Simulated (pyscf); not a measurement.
Elementary routes open to HB=O + ethylene (H₂C=CH₂) in the gas phase (singlet surface):
A. H₂C=CH–BH–OH (C–H broken; B–C, H–O formed)
B. H₂B–O–CH=CH₂ (C–H broken; B–H, C–O formed)
C. H₂C=CH–B=O + hydrogen (H₂) (B–H, C–H broken; B–C, H–H formed)

Optimised with ωB97X-D3(BJ)/def2-SVP in PySCF.

Q: Rank the routes by free-energy barrier at 298 K, lowest first, for ωB97M-D3(BJ)/def2-TZVP energies (ideal gas, 1 atm, RRHO with modes under 100 cm⁻¹ raised to 100, one conformer, R ln 2 for chiral ones without a mode under 150 cm⁻¹).

A: A (54.8 kcal/mol), C (74.5 kcal/mol), B (84.0 kcal/mol)

Route A is the fastest of these, ahead of the next by 19.6 kcal/mol. The most stable products are those of A (ΔG = -4.0 kcal/mol), so kinetics and thermodynamics agree. At 1200 K A is still the fastest. A: On the product side the descent ends in a point that may be a rotor saddle (no frequency run), 1.6 kcal/mol over the lowest minimum found and 62.6 kcal/mol under the saddle at ωB97X-D3(BJ)/def2-TZVP. Under all of these lies the exit to cyclic C₂H₅BO (SMILES B1CCO1) (energy barrier, not free energy: +33.3 kcal/mol at ωB97M-D3(BJ)/def2-TZVP; the entropy lost on association makes its free-energy barrier higher). Only these routes are compared; each barrier is that of the saddle found, and lower ones may exist.
